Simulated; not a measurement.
Input file:

```yaml
crystal:
  periodic: [false, false, false]
  atoms:
    - {symbol: Si, position_ang: [0.000000, 0.000000, 0.185667]}
    - {symbol: As, position_ang: [0.000000, 0.000000, -1.856233]}
    - {symbol: H, position_ang: [0.000000, 0.000000, 1.670567]}
basis:
  gaussian: {orbitals: cc-pVDZ}
total_charge: 1
magnetization: {spin_polarized: false, initial_magnetization: 1}
correlation: {method: ccsd_t, electrons: outside_noble_gas}
```

```sh
$ dft run in.yaml --threads 1 --pin off --events-out ev --progress --plain --max-ram 4096MiB --backend cpu
```

Log:

```
556 factors; integrals over basis functions are off by at most 1.3e-3 eV
mean field evaluation 1: about -68662.7204 eV, gradient 1.1e1 eV
mean field evaluation 2: about -68662.7248 eV, gradient 1.1e1 eV
mean field evaluation 4: about -68663.2960 eV, gradient 1.8e0 eV
mean field evaluation 8: about -68663.3181 eV, gradient 1.2e-3 eV
mean field evaluation 16: about -68663.2918 eV, gradient 1.8e0 eV
mean field evaluation 32: about -68663.3181 eV, gradient 1.8e-6 eV
mean field evaluation 64: about -68663.3186 eV, gradient 8.0e-2 eV
mean field -68663.31808114 eV, -2523.3303978132 hartree, gradient 1.8e-6 eV, S^2 0.750000; 3 other end points of the search recorded, 0 dependent functions left out
mean field evaluation 96: about -68663.3832 eV, gradient 1.2e-1 eV
determinant -68663.31808114 eV, -2523.3303978132 hartree, with singles and doubles -68668.41357910 eV, -2523.5176539093 hartree
determinant -68660.62038211 eV, -2523.2312592026 hartree, with singles and doubles -68666.22193447 eV, -2523.4371124548 hartree
19 core orbitals not correlated: weight in the atoms' cores, before any rotation towards them, 1.000 or more for the frozen orbitals, at most 0.000 for the correlated occupied ones
reference -68663.31808114 eV, -2523.3303978132 hartree; 5, 4 occupied and 26, 27 virtual orbitals, 556 factors
second order -4.28482980 eV of doubles, -0.03824831 eV of singles
cycle   1  -5.09557217 eV  change   -7.4e-5 eV  update   6.9e-4
cycle   2  -5.09557951 eV  change   -7.3e-6 eV  update   4.6e-4
cycle   3  -5.09557955 eV  change   -4.0e-8 eV  update   2.2e-4
cycle   4  -5.09557532 eV  change    4.2e-6 eV  update   7.0e-5
cycle   5  -5.09564678 eV  change   -7.1e-5 eV  update   2.4e-5
cycle   6  -5.09566788 eV  change   -2.1e-5 eV  update   1.2e-5
cycle   7  -5.09565787 eV  change    1.0e-5 eV  update   5.9e-6
cycle   8  -5.09565339 eV  change    4.5e-6 eV  update   2.2e-6
perturbative correction -0.24387174 eV, -0.0089621211 hartree
Total energy: -68668.65760626 eV, -2523.5266217422 hartree
```

Ran on 1 thread of AMD EPYC 7R13, shared host: 4.7 s wall, 0.25 GiB peak host memory.
